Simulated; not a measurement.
We consider cubic perovskite KNbO3 (cubic high-temperature phase), described by rVV10 (plane waves, PAW).

Numerical settings: plane-wave cutoff 520 eV, 8×8×8 k mesh, Fermi–Dirac smearing 0.01 eV, no spin polarisation, scalar-relativistic PAW data made under PBE.

A third-order Birch–Murnaghan fit to the energies gives V0 = 13.141 Å³/atom, B0 = 177 GPa, B′ = 4.5.

| V (Å³/atom) | P (GPa) |
|---|---|
| 12.353 | 12.60 |
| 12.615 | ? |
| 12.878 | ? |
| 13.141 | 0.00 |
| 13.404 | -3.36 |
| 13.667 | ? |
| 13.930 | -9.06 |

Q: Estimate the withheld pressures from this fit; the answers are the runs' own values.

A: 
- 12.615, P (GPa): 7.93
- 12.878, P (GPa): 3.75
- 13.667, P (GPa): -6.37

The formula P = (3/2) B0 (x^(7/3) − x^(5/3)) [1 + (3/4)(B′ − 4)(x^(2/3) − 1)] with x = V0/V meets the computed pressures within 0.02 GPa when these rounded values are put in.

Note: the relaxation could not lower the start's symmetry, so the cell can be a saddle point above a distorted one.

It cost very roughly 70 core-seconds of CPU time.
